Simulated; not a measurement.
in.yaml

```yaml
crystal:
  periodic: [false, false, false]
  atoms:
    - {symbol: Al, position_ang: [0.000000, 0.000000, 0.695038]}
    - {symbol: C, position_ang: [0.000000, 0.000000, -1.252764]}
    - {symbol: H, position_ang: [0.000000, 0.916303, -1.838714]}
    - {symbol: H, position_ang: [0.000000, -0.916304, -1.838714]}
basis:
  gaussian: {orbitals: 6-31G}
magnetization: {spin_polarized: false, initial_magnetization: 3}
correlation: {method: fic_mrcisd_q, electrons: outside_noble_gas, active_space: {window: {electrons: 5, orbitals: 5}}}
```

```sh
$ dft run in.yaml --threads 1 --pin off --events-out ev --progress --plain --max-ram 2393MiB
```

(1) Roughly how long does this take on 1 thread of Intel Xeon 6975P-C, shared host, and how much host memory?

```
329 factors; integrals over basis functions are off by at most 2.7e-4 eV
mean field evaluation 1: about -7639.7898 eV, gradient 1.0e1 eV
mean field evaluation 2: about -7639.7907 eV, gradient 1.0e1 eV
mean field evaluation 4: about -7640.6864 eV, gradient 1.6e0 eV
mean field evaluation 8: about -7640.7333 eV, gradient 1.7e-3 eV
mean field evaluation 16: about -7640.2097 eV, gradient 3.0e-3 eV
mean field evaluation 32: about -7640.4561 eV, gradient 1.4e0 eV
mean field -7640.73327910 eV, -280.7917689318 hartree, gradient 1.8e-6 eV, S^2 3.750000; 6 other end points of the search recorded, 0 dependent functions left out
reference -7640.73327910 eV, -280.7917689318 hartree; 12, 9 occupied and 14, 17 virtual orbitals, 329 factors
state -7641.18681657 eV, -280.8084361264 hartree
contracted CI cycle   1: correlation 0.00000000 eV, 0.0000000000 hartree, residual 1.15e1 eV
contracted CI cycle   2: correlation -2.28005084 eV, -0.0837903227 hartree, residual 2.39e0 eV
contracted CI cycle   3: correlation -2.41191320 eV, -0.0886361753 hartree, residual 7.72e-1 eV
contracted CI cycle   4: correlation -2.42794037 eV, -0.0892251630 hartree, residual 2.50e-1 eV
contracted CI cycle   5: correlation -2.42977399 eV, -0.0892925472 hartree, residual 9.75e-2 eV
contracted CI cycle   6: correlation -2.43001856 eV, -0.0893015350 hartree, residual 3.56e-2 eV
contracted CI cycle   7: correlation -2.43004921 eV, -0.0893026615 hartree, residual 1.20e-2 eV
contracted CI cycle   8: correlation -2.43005239 eV, -0.0893027783 hartree, residual 3.87e-3 eV
contracted CI cycle   9: correlation -2.43005269 eV, -0.0893027892 hartree, residual 1.22e-3 eV
state -7641.18681657 eV, -280.8084361264 hartree; corrected -7643.76682229 eV, -280.9032495880 hartree
state -7641.12881537 eV, -280.8063046219 hartree
contracted CI cycle   1: correlation 0.00000000 eV, 0.0000000000 hartree, residual 1.19e1 eV
contracted CI cycle   2: correlation -2.35125128 eV, -0.0864068907 hartree, residual 2.49e0 eV
contracted CI cycle   3: correlation -2.47990263 eV, -0.0911347406 hartree, residual 6.65e-1 eV
contracted CI cycle   4: correlation -2.49035571 eV, -0.0915188842 hartree, residual 1.87e-1 eV
contracted CI cycle   5: correlation -2.49119365 eV, -0.0915496781 hartree, residual 5.63e-2 eV
contracted CI cycle   6: correlation -2.49127935 eV, -0.0915528274 hartree, residual 1.85e-2 eV
contracted CI cycle   7: correlation -2.49128761 eV, -0.0915531309 hartree, residual 5.79e-3 eV
contracted CI cycle   8: correlation -2.49128845 eV, -0.0915531619 hartree, residual 1.81e-3 eV
contracted CI cycle   9: correlation -2.49128853 eV, -0.0915531649 hartree, residual 5.87e-4 eV
state -7641.12881537 eV, -280.8063046219 hartree; corrected -7643.76442842 eV, -280.9031616147 hartree
state -7641.18681657 eV, -280.8084361264 hartree; corrected -7643.76682229 eV, -280.9032495880 hartree
Total energy: -7643.76682229 eV, -280.9032495880 hartree
```

## Answers

(1) 0.81 s wall and 0.1 GiB.
